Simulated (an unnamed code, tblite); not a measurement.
**Redistribution: C3H8 + C2H2ClF → C2H5F + C3H5Cl**

Gas-phase species: C3H8 (propane) `CCC`, singlet; C2H2ClF (1-chloro-2-fluoroethylene) `F/C=C/Cl`, singlet; C2H5F `CCF`, singlet; C3H5Cl `C/C=C/Cl`, singlet. The partners trade CH3 for F; both sit on C, so the bond types are kept.

Shapes, held fixed at every level: PBE0-D4/def2-TZVP. Programs: unnamed code, tblite 0.8.0. The zero-point and thermal change to 298 K, harmonic and unscaled (PBE0-D4/def2-TZVP), is +0.6 kJ/mol.

(1) Estimate ΔH(298 K) of this reaction.

## Answers

(1) The highest level, CCSD(T)/CBS estimate, gives ΔH(298 K) = -23.7 kJ/mol; the levels span -28.9 to -16.4. The column of differences is taken from that level and isn't an error. No measured value is set beside it here. The CBS estimate extrapolates MP2 from def2-TZVPP and def2-QZVPP and adds CCSD(T) − MP2 in the triple-zeta set, cores frozen.

```
               level                    kind  ΔH(298 K) (kJ/mol)  less CCSD(T)/CBS estimate
            GFN2-xTB          semi-empirical               -16.4                       +7.3
       HF/def2-TZVPP            Hartree–Fock               -28.9                       -5.2
    SPW92/def2-TZVPP                     LDA               -16.5                       +7.2
   PBE-D4/def2-TZVPP                     GGA               -18.9                       +4.8
r2SCAN-D4/def2-TZVPP                meta-GGA               -21.4                       +2.3
  wB97X-V/def2-TZVPP  range-separated hybrid               -21.3                       +2.4
  CCSD(T)/def2-TZVPP   coupled cluster or CI               -21.9                       +1.8
     CCSD/def2-TZVPP   coupled cluster or CI               -22.7                       +1.0
CCSD(T)/CBS estimate   coupled cluster or CI               -23.7                        0.0
```

Run times: timed runs behind this, on various Arm Neoverse and Intel Xeon processors (where recorded). For example: PBE0-D4/def2-TZVP vibrational analysis in the unnamed code (4 runs, 6 to 11 atoms), 30 s to 1.7 min each on 2 to 4 threads. Each time covers all that its run computed. Some hosts were shared, and the unnamed code was a development build.
